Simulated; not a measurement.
C₄H₁₀S (`CCCCS`) at its PBE0-D4/def2-TZVP geometry, where that method's forces vanish. The species carries charge 0 and has multiplicity 1.

```xyz
15

C     1.2185   -0.6448   -1.2641
C     1.2416   -0.0173    0.1207
C    -0.0552    0.6822    0.5131
C    -1.2337   -0.2632    0.6568
S    -2.7491    0.5298    1.2539
H     0.4829   -1.4490   -1.3380
H     2.1912   -1.0709   -1.5197
H     0.9724    0.0996   -2.0270
H     2.0551    0.7136    0.1697
H     1.4787   -0.7826    0.8691
H     0.0814    1.2126    1.4598
H    -0.2976    1.4468   -0.2347
H    -1.4537   -0.7845   -0.2759
H    -1.0165   -1.0297    1.4065
H    -2.9161    1.3575    0.2097
```

Problem. What forces (eV/Å) does ωB97M-V/def2-TZVPP give on these atoms in the Gaussian-basis code of the program? (An estimate is asked.)

Solution. The program gave:
```
C1  -0.008 -0.088 -0.191
C2   0.180  0.013  0.159
C3  -0.009  0.207  0.026
C4  -0.041 -0.227 -0.037
S5  -0.085  0.118 -0.046
H6   0.050  0.055  0.009
H7  -0.075  0.033  0.019
H8   0.013 -0.046  0.057
H9  -0.058 -0.060 -0.006
H10 -0.023  0.051 -0.052
H11 -0.010 -0.038 -0.064
H12  0.011 -0.049  0.042
H13  0.034  0.043  0.074
H14  0.004  0.051 -0.064
H15  0.016 -0.064  0.075
```

Wall times of runs on this molecule (15 atoms): PBE0-D4/def2-TZVPP single point, 2.2 s; wB97M-V/def2-TZVPP single point, 7.5 s; PBE0-D4/def2-TZVP relaxation, 13 s. They ran on 4 threads of Intel Xeon 6975P-C. The hosts were shared, and the program was a development build.
